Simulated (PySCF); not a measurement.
Isomers of C6H10, mass 82.078 u with the commonest isotopes. Method used: CAM-B3LYP/def2-SVPD in PySCF (dipole) on a GFN2-xTB geometry, gas phase. One conformer each, none proved a minimum here; rigid rotors.

Task: Order these by rotational constant B, smallest first.
A. `[CH2:1]1[CH2:2][CH:3]1[CH:4]1[CH2:5][CH2:6]1` with C2–C3–C4–C5 110° (bicyclopropyl)
B. `[CH3:1][CH2:2][C@:3]12[CH2:4][C@H:5]1[CH2:6]2` with C1–C2–C3–C4 -91°
C. `[CH2:1]1[CH2:2][C@@H:3]2[CH2:4][C@@H:5]2[CH2:6]1` with C6–C1–C2–C3 27°, C1–C2–C3–C4 48°, C2–C3–C4–C5 -97°, C3–C4–C5–C6 97°

Result: A (2275 MHz), B (2567 MHz), C (4294 MHz).

Task: Order these by rotational constant A, smallest first.
A. `[CH2:1]1[CH2:2][CH:3]1[CH:4]1[CH2:5][CH2:6]1` with C2–C3–C4–C5 110°
B. `[CH3:1][CH2:2][C@:3]12[CH2:4][C@H:5]1[CH2:6]2` with C1–C2–C3–C4 -91°
C. `[CH2:1]1[CH2:2][C@@H:3]2[CH2:4][C@@H:5]2[CH2:6]1` with C6–C1–C2–C3 27°, C1–C2–C3–C4 48°, C2–C3–C4–C5 -97°, C3–C4–C5–C6 97°

Result: C (5609 MHz), B (7279 MHz), A (9297 MHz).

Task: Order these by out-of-plane moment Σ m c² = (Ia + Ib − Ic)/2, largest first.
A. `[CH2:1]1[CH2:2][C@@H:3]2[CH2:4][C@@H:5]2[CH2:6]1` with C6–C1–C2–C3 27°, C1–C2–C3–C4 48°, C2–C3–C4–C5 -97°, C3–C4–C5–C6 97°
B. `[CH2:1]1[CH2:2][CH:3]1[CH:4]1[CH2:5][CH2:6]1` with C2–C3–C4–C5 110°
C. `[CH3:1][CH2:2][C@:3]12[CH2:4][C@H:5]1[CH2:6]2` with C1–C2–C3–C4 -91°

Result: C (25.08 u·Å²), A (23.65 u·Å²), B (14.60 u·Å²).

```
              SMILES  point group  Ia (u·Å²)  Ib (u·Å²)  Ic (u·Å²)      κ  μa (D)  μb (D)  μc (D)
          C1CC1C1CC1          C2h      54.36     222.13     247.29  -0.94    0.00    0.00    0.00
   CC[C@]12C[C@H]1C2           Cs      69.43     196.88     216.15  -0.91    0.43    0.00    0.59
C1C[C@@H]2C[C@@H]2C1           Cs      90.10     117.71     160.52  -0.07    0.08    0.00    0.16
```

Run times: 3 timed runs behind this (TDDFT CAM-B3LYP/def2-SVPD; inputs of 16 atoms) needed 28 to 58 s of wall time each, on one thread (processor not recorded).
